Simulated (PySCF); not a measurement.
Work out the structure from these simulated measurements.

Formula: C5H10O.

* UV, first state: lowest singlet excitation: 7.25 eV (171 nm, f = 0.006) [TDDFT wB97X-D/def2-SVPD]
* Triplet: lowest triplet excitation (Tamm–Dancoff): 7.04 eV [TDA wB97X-D/def2-SVPD]
* NMR, other nuclei: isotropic shieldings of nuclei other than C and H, by class: 255 (1 O) ppm [GIAO KT2/pcSseg-2]
* Valence photoelectron: vertical ionisation energy: 10.19 eV [ΔSCF wB97X-D/def2-SVPD]
* Rotational structure: rotational constants A, B, C: 5.016, 3.654, 2.948 GHz [PBE0-D3(BJ)/def2-SVP]
* 13C NMR: chemical shifts (computed TMS as zero) by class: 80.0 (1 C), 39.5 (2 C), 24.4 (2 C) ppm [GIAO KT2/pcSseg-2]
* Couplings: largest of the computed one-bond spin–spin couplings (means over like bonds): 13C–1H +150.5, 13C–1H +137.6 (×2), 13C–1H +136.8 (×2), 13C–1H +136.0 (×2), 13C–1H +130.3 (×2), 17O–1H -71.0, 13C–13C +36.8 (×2), 13C–13C +35.1 (×2) Hz [B3LYP/pcJ-1, spin–dipole term left out]

The electronic properties come from PySCF, for the isolated species, density fitting. Levels stand in brackets. Geometry: PBE0-D3(BJ)/def2-SVP, one conformer, isolated molecule. NMR values are class means; diastereotopic atoms form classes of their own.

Problem. Give a SMILES that accounts for the data.

Solution. Numbering: `[OH:1][CH:2]1[CH2:3][CH2:4][CH2:5][CH2:6]1`. Its formula, C5H10O, gives 1 degree of unsaturation: 1 ring and 0 π bonds in the structure found. 5 carbons fall into 3 classes; from least to most shielded: carbinol carbon (C–OH) [C2] (80.0 ppm), ring CH2 carbon [C3/C6] (39.5 ppm, 2 C, up to 5.1 ppm apart in this geometry), ring CH2 carbon [C4/C5] (24.4 ppm, 2 C). The other shieldings belong to: 255 ppm, alcohol oxygen [O1]. The couplings run between: +150.5 Hz, carbinol carbon (C–OH) [C2] and its hydrogen; +137.6 Hz, ring CH2 carbon [C3] and its hydrogen (with 1 like pair); +136.8 Hz, ring CH2 carbon [C4] and its hydrogen (with 1 like pair); +136.0 Hz, ring CH2 carbon [C4] and its hydrogen (with 1 like pair); +130.3 Hz, ring CH2 carbon [C3] and its hydrogen (with 1 like pair); -71.0 Hz, alcohol oxygen [O1] and its hydrogen; +36.8 Hz, carbinol carbon (C–OH) [C2] and ring CH2 carbon [C3] (with 1 like pair); +35.1 Hz, ring CH2 carbon [C3] and ring CH2 carbon [C4] (with 1 like pair). The first electron is taken from the HOMO, whose largest Löwdin shares are 0.54 on the alcohol oxygen, 0.15 on the carbinol carbon (C–OH), 0.11 on a ring CH2 carbon and 0.08 on the methine hydrogen. By its constants the optimised geometry is an asymmetric top. Structure: cyclopentanol, `OC1CCCC1`. Computed isomers that give other values at the same levels: `C=CCOCC` (rotational constant A: 15.431 GHz; this holds for the one conformer computed); `C=C(C)COC` (rotational constant A: 7.435 GHz; this holds for the one conformer computed); `CC/C=C/OC` (rotational constant A: 10.153 GHz; this holds for the one conformer computed). The assignments are read from this structure; whether some other isomer fits the data as well wasn't checked.

Wall times with 16 atoms in the input: B3LYP/pcJ-1 indirect spin-spin coupling, 44 s; PBE0-D3(BJ)/def2-SVP geometry optimisation (4 runs), 36 to 79 s each; KT2/pcSseg-2 NMR shielding, 87 s; TDDFT wB97X-D/def2-SVPD, 2 min. They ran on one thread (processor not recorded). The times give a sense of scale, and aren't a controlled comparison.
